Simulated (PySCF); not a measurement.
One of the candidates below gave these computed data.

All candidates are C3H5NO.

- Rotational structure: rotational constants A, B, C: 8.648, 8.269, 4.465 GHz [GFN2-xTB]
- Triplet: lowest triplet excitation (Tamm–Dancoff): 4.75 eV [TDA CAM-B3LYP/def2-SVPD]
- UV, strongest line: among the 8 lowest singlet transitions: S3 at 6.93 eV (179 nm, f = 0.111) [TDDFT CAM-B3LYP/def2-SVPD]
- Polarisability: 43.2 au [CAM-B3LYP/def2-SVPD]
- Dipole: 1.72 D [CAM-B3LYP/def2-SVPD]
- UV, first state: lowest singlet excitation: 6.48 eV (191 nm, f = 0.006) [TDDFT CAM-B3LYP/def2-SVPD]

The electronic properties come from PySCF, for the isolated species, density fitting. Levels stand in brackets. Isolated species at its GFN2-xTB geometry, gas phase.

Task: Which candidate is it?
A. `C1=NCCO1` (2-oxazoline)
B. `C[C@H](O)C#N` (lactonitrile)
C. `C=CNC=O` (N-vinylformamide)

Result: A. It is `C1=NCCO1`. Numbering: `[CH:1]1=[N:2][CH2:3][CH2:4][O:5]1`. Its formula, C3H5NO, gives 2 degrees of unsaturation: 1 ring and 1 π bond in the structure found. The optimised geometry has point group Cs and is an asymmetric top.

The others, at the same levels:
- `C=CNC=O` fails: its computed lowest singlet excitation is 5.47 eV (227 nm, f = 0.001) (against 6.48 eV), lowest triplet excitation (Tamm–Dancoff) is 3.93 eV (against 4.75 eV) and strongest line among the 8 lowest singlet transitions is S2 at 6.07 eV (204 nm, f = 0.527) (against S3 at 6.93 eV).
- `C[C@H](O)C#N` fails: its computed lowest singlet excitation is 7.45 eV (166 nm, f = 0.013) (against 6.48 eV), lowest triplet excitation (Tamm–Dancoff) is 6.39 eV (against 4.75 eV) and strongest line among the 8 lowest singlet transitions is S7 at 8.90 eV (139 nm, f = 0.019) (against S3 at 6.93 eV).

Each candidate is one conformer, not necessarily the lowest. Dipoles, sizes and rotational constants follow the conformer. The torsions of the flexible species, by atom-mapped SMILES:
- `[CH2:1]=[CH:2][NH:3][CH:4]=[O:5]`: C1–C2–N3–C4 180°, C2–N3–C4–O5 0°
- `[CH3:1][C@H:2]([OH:3])[C:4]#[N:5]`: H–O3–C2–C1 -61°

Cost: 3 timed runs behind this (TDDFT CAM-B3LYP/def2-SVPD; inputs of 10 atoms) took 9.6 to 11 s of wall time each, on one thread (processor not recorded).
